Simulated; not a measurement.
Species: C₂H₅O₂ (charge +1, singlet). It need not be the lowest isomer of its formula. 
Geometry from a B3LYP-D3(BJ)/def2-TZVP optimisation:
SMILES: CC(O)=[OH+]
```xyz
9

C     -0.0489     0.0282     0.0103
O      0.0907     1.2731    -0.2774
O     -1.2315    -0.3731     0.2668
H     -1.9113     0.3294     0.2057
C      1.0544    -0.9470     0.0370
H      1.9333    -0.5188     0.5220
H      0.7422    -1.8592     0.5382
H      1.3220    -1.1849    -0.9995
H      1.0067     1.5460    -0.4657
```
Charge +1, spin multiplicity 1.

Basis-set convergence of Hartree-Fock and MP2 correlation energies (hartree) with the program. Cores are frozen in the correlated levels unless marked. Spin-orbit coupling is left out. Non-relativistic.

```csv
basis,functions,E(HF),"E(corr, MP2)"
cc-pVDZ,-,-228.15486,-0.63084
cc-pVTZ,190,[?],[?]
```

Q: What belongs in the gaps?

A: 
- cc-pVTZ, E(HF): -228.22558
- cc-pVTZ, E(corr, MP2): -0.78873
